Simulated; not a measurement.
Input for the program: R-r2SCAN/def2-TZVPPD on C2H2 (SMILES C#C) with ghost functions, monomers drawn apart or pushed together. Files ending in .json are basis or fitting sets from the Basis Set Exchange.

Input:
```yaml
crystal:
  periodic: [false, false, false]
  atoms:
    - {symbol: C, position_ang: [-0.51234001, 0.75207879, 0.16926741]}
    - {symbol: C, position_ang: [-0.53787904, -0.43811175, 0.04183468]}
    - {symbol: H, position_ang: [-0.48873917, 1.80894133, 0.28203755]}
    - {symbol: H, position_ang: [-0.55901637, -1.49513684, -0.06996272]}
basis:
  gaussian:
    orbitals: def2-TZVPPD.json
    ghost_atoms:
      - {symbol: S, position_ang: [1.13284931, -0.40139700, 4.06392384]}
      - {symbol: H, position_ang: [-0.12090706, -0.41682332, 4.54375326]}
      - {symbol: H, position_ang: [0.71069501, -0.20388795, 2.80290535]}
hamiltonian:
  xc: {name: r2SCAN}
scf: {lower_state_search: off}
```

The head of its log:

```
WARN dft: RAYON_NUM_THREADS=2 ignored (pool sized by the plan → 2); use --threads N
Functional definition: r2SCAN
these checks for a lower state are left out or cut short: stability, starts, cluster_reference, orbital_swaps, neighbouring_geometries, increment
integrals: 0.08 GiB planned
885 factors; their error is unknown
mean field: 0.67 GiB planned
mean field evaluation 1: about -2098.6132 eV, gradient 4.6e1 eV
mean field evaluation 2: about -2097.0363 eV, gradient 5.1e1 eV
```

Task: Give the final energy of this run.

Result: -77.3073 hartree.
